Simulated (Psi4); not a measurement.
# BH5O (B(H2O)H3) at CCSD(T)/6-311+G(d,p) (sweep point 5)

What is the vertical singlet–triplet gap of BH5O (B(H2O)H3) at CCSD(T)/6-311+G** (sweep point 5)? 

Program for the calculation: Psi4 1.11.

4 further runs of the same task are left out: 4 set aside as unsound or not needed.

### Step 1. The molecule

BH5O has 7 atoms, charge 0, and is taken as a singlet. SMILES: `[H]B([H])([H])<-O`. The coordinates come from a GFN2-xTB relaxation.

Bond lengths: B1–O2 1.700 Å, O2–H3 0.963 Å, O2–H4 0.962 Å, B1–H5 1.182 Å, B1–H6 1.191 Å, B1–H7 1.182 Å. Angles: B1–O2–H3 102.2°, B1–O2–H4 102.2°, O2–B1–H5 103.7°, O2–B1–H6 104.3°, O2–B1–H7 103.7°, H3–O2–H4 109.6°, H5–B1–H6 114.2°, H5–B1–H7 114.8°, H6–B1–H7 114.2°.

### Step 2. A single-point energy at CCSD(T)/6-311+G(d,p) (sweep point 5)

bh5o.py

```python
import psi4

psi4.set_memory('1600 MB')
psi4.set_num_threads(1)
psi4.core.set_output_file('bh5o.out', False)

geom = psi4.geometry("""
B      0.067800    -0.111690    -0.668890
O      0.100820    -0.146640     1.030730
H     -0.836060    -0.142600     1.252490
H      0.486320     0.708910     1.244780
H      1.210120    -0.068530    -0.970290
H     -0.544260     0.876330    -0.930190
H     -0.484730    -1.115770    -0.958620
symmetry c1
""")

psi4.set_options({
    'basis': '6-311+G**',
    'puream': True,
    'scf_type': 'pk',
    'num_frozen_docc': 2,
    'd_convergence': 1e-06,
    'e_convergence': 1e-06,
})

e, wfn = psi4.energy("ccsd(t)", molecule=geom, return_wfn=True)
print('E =', round(e, 9))
```

Launch:

```sh
$ python bh5o.py
```

bh5o.out:

```text
[...]
  Running in c1 symmetry.
[...]
  Nuclear repulsion =   38.322877331886730
[...]
  Multiplicity = 1
[...]
  Nalpha       = 9
  Nbeta        = 9
[...]
    Number of basis functions: 74
[...]
   @RHF iter   1:  -102.37735476335139   -6.76354e-01   5.12560e-03 ADIIS/DIIS
[...]
   @RHF iter   8:  -102.45510361239657   -1.87506e-08   2.96874e-07 DIIS
[...]
    Orbital Energies [Eh]
    ---------------------
    Doubly Occupied:
       1A    -20.663980     2A     -7.552791     3A     -1.459767
       4A     -0.824712     5A     -0.751221     6A     -0.664987
       7A     -0.567968     8A     -0.441543     9A     -0.435037
[...]
  @RHF Final Energy:  -102.45510361239657
   => Energetics <=
    Nuclear Repulsion Energy =             38.3228773318867297
    One-Electron Energy =                -214.8319266424891509
    Two-Electron Energy =                  74.0539456982058510
    Total Energy =                       -102.4551036123965702
[...]
 Multipole Moments:
 ------------------------------------------------------------------------------------
     Multipole            Electronic (a.u.)      Nuclear  (a.u.)        Total (a.u.)
 ------------------------------------------------------------------------------------
 L = 1.  Multiply by 2.5417464519 to convert [e a0] to [Debye]
 Dipole X            :          0.1102961           -0.4776434           -0.3673474
 Dipole Y            :         -0.1507387            0.7347283            0.5839897
 Dipole Z            :          2.2459110           -0.7181296            1.5277814
 Magnitude           :                                                    1.6763365
[...]
      * MP2 total energy                      = -102.790542731530081
[...]
      * CCSD total energy                     = -102.817486764567633
[...]
      * CCSD(T) total energy                  = -102.826497335571361
```

Standard output:

```text
E = -102.826497336
```

Run time: 7.8 s. Hardware: 1 thread of Intel Xeon 6975P-C (Granite Rapids), shared host; peak memory 0.48 GiB.

### Step 3. The triplet, same level

job.py

```python
import psi4

psi4.set_memory('1600 MB')
psi4.set_num_threads(1)
psi4.core.set_output_file('run.log', False)

mol = psi4.geometry("""
0 3
B      0.067800    -0.111690    -0.668890
O      0.100820    -0.146640     1.030730
H     -0.836060    -0.142600     1.252490
H      0.486320     0.708910     1.244780
H      1.210120    -0.068530    -0.970290
H     -0.544260     0.876330    -0.930190
H     -0.484730    -1.115770    -0.958620
symmetry c1
""")

psi4.set_options({
    'basis': '6-311+G**',
    'reference': 'uhf',
    'puream': True,
    'scf_type': 'pk',
    'num_frozen_docc': 2,
    'd_convergence': 1e-06,
    'e_convergence': 1e-06,
    'maxiter': 150,
})

e, wfn = psi4.energy("ccsd(t)", return_wfn=True)
print(f'total energy {e:.8f} hartree = {e * 27.211386:.5f} eV')
```

Launch:

```sh
$ python job.py
```

run.log:

```text
[...]
  Running in c1 symmetry.
[...]
  Nuclear repulsion =   38.322877331886730
[...]
  Multiplicity = 3
[...]
  Nalpha       = 10
  Nbeta        = 8
[...]
    Number of basis functions: 74
[...]
   @UHF iter   1:  -102.09642025439338   -3.95420e-01   5.21853e-03 DIIS/ADIIS
[...]
   @UHF iter  15:  -102.20747623842720   -2.06275e-07   9.97077e-07 DIIS
[...]
   @S^2 Observed:                2.010999392E+00
[...]
    Orbital Energies [Eh]
    ---------------------
    Alpha Occupied:
       1A    -20.686205     2A     -7.704035     3A     -1.489595
       4A     -0.893061     5A     -0.837011     6A     -0.742312
       7A     -0.646126     8A     -0.621057     9A     -0.562313
      10A     -0.146817
    Alpha Virtual:
      11A      0.042837    12A      0.050744    13A      0.061132
      14A      0.157883    15A      0.164812    16A      0.170679
      17A      0.187642    18A      0.205449    19A      0.218632
      20A      0.239411    21A      0.271668    22A      0.283510
      23A      0.356557    24A      0.367430    25A      0.386825
[...]
  @UHF Final Energy:  -102.20747623842720
   => Energetics <=
    Nuclear Repulsion Energy =             38.3228773318867297
    One-Electron Energy =                -213.4692787109276537
    Two-Electron Energy =                  72.9389251406137191
    Total Energy =                       -102.2074762384272049
  UHF NO Occupations:
  HONO-2 :    8  A 1.9959560
  HONO-1 :    9  A 1.0000000
[...]
 Multipole Moments:
 ------------------------------------------------------------------------------------
     Multipole            Electronic (a.u.)      Nuclear  (a.u.)        Total (a.u.)
 ------------------------------------------------------------------------------------
 L = 1.  Multiply by 2.5417464519 to convert [e a0] to [Debye]
 Dipole X            :          0.5883375           -0.4776434            0.1106941
 Dipole Y            :         -0.9186066            0.7347283           -0.1838783
 Dipole Z            :         -0.3237790           -0.7181296           -1.0419086
 Magnitude           :                                                    1.0637847
[...]
      * MP2 total energy                      = -102.538437568227792
[...]
      * CCSD total energy                     = -102.565445453248770
[...]
      * CCSD(T) total energy                     = -102.577720077418476
```

On the terminal:

```text
total energy -102.57772008 hartree = -2791.28194 eV
```

Run time: 32 s. Hardware: 1 thread of Intel Xeon 6975P-C (Granite Rapids), shared host; peak memory 0.5 GiB.

### Step 4. What came out

At CCSD(T)/6-311+G** (sweep point 5), 2 core orbitals frozen:

```
                                                           quantity          value
                                              singlet: total energy  -102.82650 Eh
                       singlet: HOMO energy (Hartree–Fock orbitals)      -11.84 eV
                       singlet: LUMO energy (Hartree–Fock orbitals)        1.12 eV
                     singlet: HOMO–LUMO gap (Hartree–Fock orbitals)       12.96 eV
               singlet: correlation energy (2 core orbitals frozen)     -371.4 mEh
                                            singlet: (T) correction      -9.01 mEh
                                             singlet: T1 diagnostic          0.010
                                              triplet: total energy  -102.57772 Eh
triplet: HOMO energy (Hartree–Fock orbitals) (highest over α and β)       -4.00 eV
               triplet: correlation energy (2 core orbitals frozen)     -370.2 mEh
                                            triplet: (T) correction     -12.27 mEh
                         triplet: ⟨S²⟩ of the reference determinant          2.011
                                             triplet: T1 diagnostic          0.054
                   vertical energy of the triplet above the singlet       6.770 eV
```

**Reading.** At this shape the triplet lies 6.77 eV (653 kJ/mol) above the singlet. The triples (singlet) make up 2.4 % of the correlation energy. The T1 diagnostic (triplet) of 0.054 is above the customary mark for such species, so a single reference may not serve. The triples (triplet) make up 3.3 % of the correlation energy.
